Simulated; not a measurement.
## LuBrO: computed property card

LuBrO:
```
LuBrO
1.0
    3.74817     0.00000     0.00000
    0.00000     3.74817     0.00000
    0.00000     0.00000     8.43610
Lu Br O
2 2 2
Direct
  0.00000   0.50000   0.36891
  0.50000   0.00000   0.63109
  0.50000   0.00000   0.17430
  0.00000   0.50000   0.82570
  0.00000   0.00000   0.50000
  0.50000   0.50000   0.50000
```

Space group P4/nmm (No. 129); conventional cell a = b = 3.7482 Å, c = 8.4361 Å, α = β = γ = 90.00°.

Method: DFT-r²SCAN+D4 with PAW potentials. Structure relaxed to zero pressure with the same functional. Other levels are named where they apply.

### Cell and energy

```json
{
 "volume_per_atom": "19.75 Å³",
 "density": "7.59 g/cm³",
 "Formation energy from the elements (no fitted shifts)": "-3.16 eV/atom"
}
```

### Electronic structure

```json
{
 "band_gap": "4.84 eV (direct)",
 "valence_band_maximum": "at Γ",
 "conduction_band_minimum": "at Γ",
 "electron_effective_mass": "0.39, 0.39, 3.4 mₑ (principal values)",
 "Electron effective mass with spin–orbit coupling": "0.40, 0.40, 3.3 mₑ (principal values)",
 "hole_effective_mass": "0.38, 2.4, 2.4 mₑ (principal values)",
 "Hole effective mass with spin–orbit coupling": "0.46, 1.4, 1.4 mₑ (principal values)",
 "Gap with spin–orbit coupling": "4.72 eV"
}
```

### Mechanics

```json
{
 "Bulk modulus (Birch–Murnaghan fit)": "22.3 GPa",
 "Pressure derivative B′": "13.3"
}
```

Measured values beside these (the calculation is for a static lattice, so differences also hold thermal and zero-point effects unless the basis says static lattice):

| quantity | measured | r²SCAN+D4 | basis and source |
|---|---|---|---|
| V (Å³/atom) | 19.73 | 19.75 | room temperature; 293 K; as given in COD 2214421: Acta Crystallographica Section E 63, i156 (2007) |

A phase with this formula and space group has been measured at room temperature (as given in COD 2214421: Acta Crystallographica Section E 63, i156 (2007)). The cell was relaxed with r²SCAN+D4 under the symmetry of its start; its stability against distortions is not shown here. The references are the lowest solids computed at this level, not always the standard phases (solids in place of the gases). Spin–orbit coupling is left out wherever it is not named.

Potentials: the later of the program's two PAW sets.
